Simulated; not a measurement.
A nudged elastic band was laid between two geometries of AlH3O + H2 (7 atoms, charge 0, multiplicity 1).

The calculation used RKS revPBE-D4/def2-SVP.

```
movable images  : 5
climbing image  : yes
spring          : 5.0 eV/Å²
optimiser       : quadratic models (default)
start path      : through a guess of the saddle point
force threshold : 0.03 eV/Å
iteration limit : 60
end points      : relaxed
```

Image 0:

```xyz
7
Properties=species:S:1:pos:R:3
Al -0.047 -0.156 0.202
O -0.048 -0.606 1.877
H -0.870 -0.710 2.381
H 1.391 -0.122 -0.481
H -1.427 0.074 -0.579
H 0.112 2.338 0.525
H 0.128 2.030 1.229
```

Image 6:

```xyz
7
Properties=species:S:1:pos:R:3
Al 0.042 0.475 -0.157
O -0.013 0.131 1.896
H -0.847 -0.314 2.144
H 1.375 -0.293 -0.621
H -1.390 -0.215 -0.457
H 0.083 2.087 -0.035
H -0.010 0.977 2.386
```

Task: Which bonds break or form, and what moves?

Result: Bonds broken: H6–H7. Bonds formed: Al1–H6, O2–H7. AlH3O + H2 becomes AlH5O.

Task: Give the energies along the band, and the barrier.

Result: It converged. The highest image is number 3 of 0 to 6, 0.79 eV above the first end and 0.51 eV above the last; the last end lies 0.29 eV above the first. A vibrational analysis at the climbing image gives one clearly imaginary mode, 1050i cm⁻¹: a first-order saddle point. The orbitals stay closed-shell, which can raise the energy where a bond breaks towards radicals; this wasn't checked here.

```
image  path coordinate (Å)  energy (eV)  H6–H7 (Å)  Al1–H6 (Å)  O2–H7 (Å)
    0                 0.00         0.00       0.77        2.52       2.72
    1                 0.49         0.04       0.77        2.40       2.29
    2                 0.97         0.31       0.81        2.08       1.79
    3                 1.46         0.79       1.07        1.80       1.26
    4                 1.90         0.49       1.58        1.67       1.02
    5                 2.34         0.34       2.12        1.63       0.98
    6                 2.78         0.29       2.67        1.62       0.98
```

Task: What is the geometry of the highest image?

Result: 
```xyz
7
Properties=species:S:1:pos:R:3
Al 0.014 0.225 -0.004
O 0.015 -0.029 1.893
H -0.829 -0.262 2.326
H 1.421 -0.107 -0.670
H -1.419 -0.036 -0.663
H 0.043 1.872 0.731
H -0.007 1.183 1.543
```

Task: What are the harmonic wavenumbers there?

Result: 1050i, 423, 434, 564, 586, 725, 743, 783, 954, 1364, 1659, 1832, 1884, 1912, 3712 cm⁻¹.

Time of the run: 55 s on 1 thread of Arm Neoverse V1, with other jobs on the host, peak memory 0.098 GiB.
